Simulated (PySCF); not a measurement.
Someone meant to run CCSD/6-31G (PySCF) on C2H6O, triplet, at the geometry of the source list (a higher spin typed on purpose: for a closed-shell molecule this is an excited state).

Input for PySCF:
```python
from pyscf import gto, scf, cc

mol = gto.M(
    atom='''
C    -0.86930000    0.22680000    0.20460000
C     0.39090000   -0.35480000   -0.42720000
O     1.55550000    0.35850000   -0.07850000
H    -1.74190000   -0.32460000   -0.13350000
H    -0.98010000    1.27070000   -0.07670000
H    -0.81650000    0.16210000    1.29060000
H     0.49360000   -1.41380000   -0.14560000
H     0.36525000   -0.32640500   -0.91720500
H     1.63380000    0.36670000    0.88230000
''',
    basis='6-31g',
    charge=0,
    spin=2,
    verbose=4,
)

mf = scf.UHF(mol)
mf.kernel()

mycc = cc.CCSD(mf)
mycc.kernel()
print('E(CCSD) = %.10f' % mycc.e_tot)
mf.analyze()
```

The log (banner, timings and long lists left out):

```
PySCF version 2.14.0

[INPUT] verbose = 4
[INPUT] num. atoms = 9
[INPUT] num. electrons = 26
[INPUT] charge = 0
[INPUT] spin (= nelec alpha-beta = 2S) = 2
[INPUT] symmetry False subgroup None
[INPUT] Mole.unit = angstrom
[INPUT] Symbol           X                Y                Z      unit          X                Y                Z       unit  Magmom
[...]
nuclear repulsion = 86.5574908464227
number of shells = 27
number of NR pGTOs = 90
number of NR cGTOs = 39
basis = 6-31g
ecp = {}

******** <class 'pyscf.scf.uhf.UHF'> ********
method = UHF
initial guess = minao
damping factor = 0
level_shift factor = 0
DIIS = <class 'pyscf.scf.diis.CDIIS'>
diis_start_cycle = 1
diis_space = 8
diis_damp = 0
SCF conv_tol = 1e-09
SCF conv_tol_grad = None
SCF max_cycles = 50
direct_scf = True
direct_scf_tol = 1e-13
number electrons alpha = 14  beta = 12
Set gradient conv threshold to 3.16228e-05
init E= -154.267674090264

cycle= 1 E= -152.617788939467  delta_E= 1.65  |g|= 0.272  |ddm|= 5.68

cycle= 2 E= -152.685846279714  delta_E= -0.0681  |g|= 0.21  |ddm|= 0.854

cycle= 3 E= -152.714711446307  delta_E= -0.0289  |g|= 0.0858  |ddm|= 1.01
cycle= 4 E= -152.738607645529  delta_E= -0.0239  |g|= 0.0605  |ddm|= 1.04
cycle= 5 E= -152.752743025172  delta_E= -0.0141  |g|= 0.0222  |ddm|= 1.33
cycle= 6 E= -152.753882900968  delta_E= -0.00114  |g|= 0.00902  |ddm|= 0.335
cycle= 7 E= -152.754096083178  delta_E= -0.000213  |g|= 0.00471  |ddm|= 0.137
cycle= 8 E= -152.754161705153  delta_E= -6.56e-05  |g|= 0.0029  |ddm|= 0.146
cycle= 9 E= -152.754174816948  delta_E= -1.31e-05  |g|= 0.000836  |ddm|= 0.0431
cycle= 10 E= -152.754176788231  delta_E= -1.97e-06  |g|= 0.000409  |ddm|= 0.0117
cycle= 11 E= -152.754177300002  delta_E= -5.12e-07  |g|= 0.00027  |ddm|= 0.00544
cycle= 12 E= -152.754177626712  delta_E= -3.27e-07  |g|= 0.000182  |ddm|= 0.00477
cycle= 13 E= -152.754177804336  delta_E= -1.78e-07  |g|= 0.000122  |ddm|= 0.00083
cycle= 14 E= -152.754177937346  delta_E= -1.33e-07  |g|= 5.78e-05  |ddm|= 0.00128
cycle= 15 E= -152.754177963032  delta_E= -2.57e-08  |g|= 2.63e-05  |ddm|= 0.000749
cycle= 16 E= -152.754177966075  delta_E= -3.04e-09  |g|= 1.39e-05  |ddm|= 0.000176
cycle= 17 E= -152.754177966739  delta_E= -6.64e-10  |g|= 5.48e-06  |ddm|= 0.000134
Extra cycle  E= -152.754177966788  delta_E= -4.85e-11  |g|= 3.6e-06  |ddm|= 6.05e-05
converged SCF energy = -152.754177966788  <S^2> = 2.0079105  2S+1 = 3.005269

******** <class 'pyscf.cc.uccsd.UCCSD'> ********
CC2 = 0
[...]
E(UCCSD) = -153.0559643602499  E_corr = -0.3017863934622016
E(CCSD) = -153.0559643602
Total Energy =                        -152.754177966787722
[...]
spin_pop of  0 C 2s        0.01017
spin_pop of  0 C 3s        0.00011
spin_pop of  0 C 2px       0.02164
spin_pop of  0 C 2py       0.00493
spin_pop of  0 C 2pz       0.01331
spin_pop of  0 C 3px       0.00227
spin_pop of  0 C 3py       0.00005
spin_pop of  0 C 3pz       0.00019
spin_pop of  1 C 1s        0.00000
spin_pop of  1 C 2s       -0.01031
spin_pop of  1 C 3s        0.00001
spin_pop of  1 C 2px      -0.00985
spin_pop of  1 C 2py      -0.01004
spin_pop of  1 C 2pz      -0.00464
spin_pop of  1 C 3px       0.00137
spin_pop of  1 C 3py       0.00107
spin_pop of  1 C 3pz      -0.00004
spin_pop of  2 O 1s       -0.00000
spin_pop of  2 O 2s        0.11749
spin_pop of  2 O 3s        0.01299
spin_pop of  2 O 2px       0.30458
spin_pop of  2 O 2py       0.68769
spin_pop of  2 O 2pz       0.08288
spin_pop of  2 O 3px       0.00078
spin_pop of  2 O 3py       0.00121
spin_pop of  2 O 3pz       0.00735
spin_pop of  3 H 1s        0.01313
spin_pop of  3 H 2s        0.00028
spin_pop of  4 H 1s       -0.00324
spin_pop of  4 H 2s        0.00063
spin_pop of  5 H 1s       -0.00367
spin_pop of  5 H 2s        0.00671
spin_pop of  6 H 1s        0.04451
spin_pop of  6 H 2s        0.00340
spin_pop of  7 H 1s        0.00226
spin_pop of  7 H 2s        0.00135
spin_pop of  8 H 1s        0.55351
spin_pop of  8 H 2s        0.14592
 ** Mulliken Spin Density (per atom)  **
spin density of  0 C =      0.05267
spin density of  1 C =     -0.03243
spin density of  2 O =      1.21497
spin density of  3 H =      0.01342
spin density of  4 H =     -0.00261
spin density of  5 H =      0.00304
spin density of  6 H =      0.04791
spin density of  7 H =      0.00361
spin density of  8 H =      0.69943
 ** Mulliken pop alpha/beta on meta-lowdin orthogonal AOs **
 ** Mulliken pop       alpha | beta **
[...]
In total            14.00000 | 12.00000
 ** Mulliken atomic charges   ( Nelec_alpha | Nelec_beta ) **
charge of  0C =     -0.27166  (     3.16216      3.10950 )
charge of  1C =     -0.16935  (     3.06846      3.10089 )
charge of  2O =     -0.04375  (     4.62936      3.41439 )
charge of  3H =      0.10659  (     0.45341      0.44000 )
charge of  4H =      0.11121  (     0.44309      0.44570 )
charge of  5H =      0.12429  (     0.43938      0.43634 )
charge of  6H =      0.16350  (     0.44221      0.39430 )
charge of  7H =      0.20439  (     0.39961      0.39600 )
charge of  8H =     -0.22521  (     0.96232      0.26289 )
Dipole moment(X, Y, Z, Debye): -2.64747, -1.35676, -2.40279
```

What went wrong, and how is it mended?

The eighth atom of the input, a methylene H, was placed far too close to the second, its carbon (7 H and 1 C in the population lists, which count from 0). The run ends without an error, but with the wrong result: -153.05596 Eh against -154.06778 Eh for the correct input (634.9 kcal/mol). Signs: nuclear repulsion 86.56 Eh in place of 81.94 Eh. Mend: move it back to a bonding distance.
```diff
     atom='''
-C    -0.86930000    0.22680000    0.20460000
-C     0.39090000   -0.35480000   -0.42720000
-O     1.55550000    0.35850000   -0.07850000
-H    -1.74190000   -0.32460000   -0.13350000
-H    -0.98010000    1.27070000   -0.07670000
-H    -0.81650000    0.16210000    1.29060000
-H     0.49360000   -1.41380000   -0.14560000
-H     0.36525000   -0.32640500   -0.91720500
-H     1.63380000    0.36670000    0.88230000
+C    -0.869300    0.226800    0.204600
+C     0.390900   -0.354800   -0.427200
+O     1.555500    0.358500   -0.078500
+H    -1.741900   -0.324600   -0.133500
+H    -0.980100    1.270700   -0.076700
+H    -0.816500    0.162100    1.290600
+H     0.493600   -1.413800   -0.145600
+H     0.333900   -0.291700   -1.516100
+H     1.633800    0.366700    0.882300
 ''',
```
